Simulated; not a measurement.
C₄⁻ (the lowest doublet isomer of a short search), 4 atoms. Hardware: 4 threads of Arm Neoverse V1 on a shared host.

Correlated methods freeze 4 core orbitals.

How many basis functions does each of these runs have, and roughly what does it cost? PBE0-D4/def2-TZVPD, charge -1 quartet, energy, from earlier orbitals; HF/def2-TZVPD, charge -1 quartet, energy, from earlier orbitals; r2SCAN-D4/def2-TZVPD, charge -1 doublet, energy, from earlier orbitals; PBE0-D4/def2-SVP, charge -1 quartet, energy with a search over starts; B97M-V/def2-TZVPD, charge -1 quartet, energy, from earlier orbitals; CCSD(T)/def2-TZVPPD, charge 0 singlet at the geometry of the charge -1 doublet, energy, from earlier orbitals; PBE-D4/def2-TZVPD, charge 0 singlet at the geometry of the charge -1 doublet, energy, from earlier orbitals; PBE with 50 % exact exchange/def2-TZVPD, charge -1 quartet, energy, from earlier orbitals; PBE0-D4/def2-SVP, charge 0 singlet at the geometry of the charge -1 doublet, energy with a search over starts; ωB97M-V/def2-TZVPD, charge -1 quartet, energy, from earlier orbitals; PBE-D4/def2-TZVPD, charge -1 quartet, energy, from earlier orbitals; PBE with 10 % exact exchange/def2-TZVPD, charge -1 quartet, energy, from earlier orbitals.

Other jobs shared the machine, so times can vary by a factor of up to 3. A dash marks memory too small to be measured apart from the calling script's.

```json
{"run": "PBE0-D4/def2-SVP, charge -1 quartet, energy with a search over starts", "functions": "56", "fitting or Cholesky vectors": "582", "wall time": "1.2 s", "peak host memory (GiB)": "–"}
{"run": "HF/def2-TZVPD, charge -1 quartet, energy, from earlier orbitals", "functions": "148", "fitting or Cholesky vectors": "1000", "wall time": "1.4 s", "peak host memory (GiB)": "–"}
{"run": "PBE0-D4/def2-SVP, charge 0 singlet at the geometry of the charge -1 doublet, energy with a search over starts", "functions": "56", "fitting or Cholesky vectors": "632", "wall time": "1.6 s", "peak host memory (GiB)": "–"}
{"run": "PBE-D4/def2-TZVPD, charge 0 singlet at the geometry of the charge -1 doublet, energy, from earlier orbitals", "functions": "148", "fitting or Cholesky vectors": "696", "wall time": "2 s", "peak host memory (GiB)": "–"}
{"run": "PBE with 50 % exact exchange/def2-TZVPD, charge -1 quartet, energy, from earlier orbitals", "functions": "148", "fitting or Cholesky vectors": "916", "wall time": "3.4 s", "peak host memory (GiB)": "–"}
{"run": "PBE-D4/def2-TZVPD, charge -1 quartet, energy, from earlier orbitals", "functions": "148", "fitting or Cholesky vectors": "980", "wall time": "4.4 s", "peak host memory (GiB)": "–"}
{"run": "CCSD(T)/def2-TZVPPD, charge 0 singlet at the geometry of the charge -1 doublet, energy, from earlier orbitals", "functions": "148", "fitting or Cholesky vectors": "916", "wall time": "4.5 s", "peak host memory (GiB)": "0.71"}
{"run": "PBE0-D4/def2-TZVPD, charge -1 quartet, energy, from earlier orbitals", "functions": "148", "fitting or Cholesky vectors": "971", "wall time": "6 s", "peak host memory (GiB)": "–"}
{"run": "PBE with 10 % exact exchange/def2-TZVPD, charge -1 quartet, energy, from earlier orbitals", "functions": "148", "fitting or Cholesky vectors": "978", "wall time": "6 s", "peak host memory (GiB)": "–"}
{"run": "B97M-V/def2-TZVPD, charge -1 quartet, energy, from earlier orbitals", "functions": "148", "fitting or Cholesky vectors": "987", "wall time": "17 s", "peak host memory (GiB)": "–"}
{"run": "r2SCAN-D4/def2-TZVPD, charge -1 doublet, energy, from earlier orbitals", "functions": "148", "fitting or Cholesky vectors": "696", "wall time": "21 s", "peak host memory (GiB)": "–"}
{"run": "ωB97M-V/def2-TZVPD, charge -1 quartet, energy, from earlier orbitals", "functions": "148", "fitting or Cholesky vectors": "971", "wall time": "22 s", "peak host memory (GiB)": "–"}
```
